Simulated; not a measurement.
Input file:

```yaml
crystal:
  periodic: [false, false, false]
  atoms:
    - {symbol: B, position_ang: [0.000000, -1.102278, -0.760213]}
    - {symbol: Si, position_ang: [0.000000, 0.151019, 0.792273]}
    - {symbol: B, position_ang: [0.000000, 0.594686, -1.102049]}
    - {symbol: H, position_ang: [0.000000, 1.236325, -2.101784]}
basis:
  gaussian: {orbitals: cc-pVDZ}
total_charge: 1
magnetization: {spin_polarized: true, initial_magnetization: 2}
correlation: {method: bccd_t, electrons: outside_noble_gas}
```

```sh
$ dft run in.yaml --threads 1 --pin off --events-out ev --progress --plain --max-ram 2393MiB
```

Log:

```
493 factors; integrals over basis functions are off by at most 9.0e-4 eV
mean field evaluation 1: about -9206.8064 eV, gradient 1.2e1 eV
mean field evaluation 2: about -9206.9484 eV, gradient 1.2e1 eV
mean field evaluation 4: about -9208.3490 eV, gradient 1.7e0 eV
mean field evaluation 8: about -9208.4182 eV, gradient 4.6e-1 eV
mean field evaluation 16: about -9208.8101 eV, gradient 7.8e-2 eV
mean field evaluation 32: about -9208.4483 eV, gradient 7.6e-1 eV
mean field evaluation 64: about -9208.4138 eV, gradient 2.9e-1 eV
mean field evaluation 96: about -9208.4239 eV, gradient 3.9e-4 eV
mean field evaluation 128: about -9208.7803 eV, gradient 1.1e0 eV
mean field evaluation 160: about -9208.2490 eV, gradient 1.0e0 eV
...
mean field -9208.81043890 eV, -338.4175416738 hartree, gradient 2.5e-6 eV, S^2 2.617304; 17 other end points of the search recorded, 0 dependent functions left out
determinant -9208.81043890 eV, -338.4175416738 hartree, with singles and doubles -9214.81158323 eV, -338.6380796600 hartree
determinant -9208.51522388 eV, -338.4066927217 hartree, with singles and doubles -9214.81276718 eV, -338.6381231694 hartree
determinant -9208.02440987 eV, -338.3886556394 hartree, with singles and doubles -9214.12404144 eV, -338.6128129654 hartree
determinant -9207.43476202 eV, -338.3669864809 hartree, with singles and doubles -9213.09721272 eV, -338.5750777057 hartree
determinant -9207.41185241 eV, -338.3661445681 hartree, with singles and doubles -9212.84951345 eV, -338.5659749256 hartree
determinant -9207.24706300 eV, -338.3600886691 hartree, with singles and doubles -9213.63463306 eV, -338.5948275392 hartree
determinant -9208.81043890 eV, -338.4175416738 hartree, with singles and doubles -9214.85602716 eV, -338.6397129445 hartree
determinant -9208.51522388 eV, -338.4066927217 hartree, with singles and doubles -9214.86533309 eV, -338.6400549310 hartree
7 core orbitals not correlated: weight in the atoms' cores, before any rotation towards them, 1.000 or more for the frozen orbitals, at most 0.000 for the correlated occupied ones
reference -9208.81043890 eV, -338.4175416738 hartree; 6, 4 occupied and 38, 40 virtual orbitals, 493 factors
second order -4.66604165 eV of doubles, -0.00000000 eV of singles
...
cycle  12  -6.05808344 eV  change    4.2e-4 eV  update   7.6e-4
cycle  13  -6.05798259 eV  change    1.0e-4 eV  update   4.6e-4
cycle  14  -6.05860903 eV  change   -6.3e-4 eV  update   2.7e-4
cycle  15  -6.05847559 eV  change    1.3e-4 eV  update   1.4e-4
cycle  16  -6.05836323 eV  change    1.1e-4 eV  update   8.4e-5
cycle  17  -6.05838144 eV  change   -1.8e-5 eV  update   4.9e-5
cycle  18  -6.05832926 eV  change    5.2e-5 eV  update   3.0e-5
cycle  19  -6.05832757 eV  change    1.7e-6 eV  update   1.8e-5
cycle  20  -6.05832682 eV  change    7.5e-7 eV  update   9.0e-6
cycle  21  -6.05832954 eV  change   -2.7e-6 eV  update   4.5e-6
perturbative correction -0.43658089 eV, -0.0160440519 hartree
Total energy: -9215.30534934 eV, -338.6562252298 hartree
```

The singles that turn the determinant into the Brueckner one have T1 = 0.143.

Ran on 1 thread of Arm Neoverse V2, shared host: 13 s wall, 0.16 GiB peak host memory.
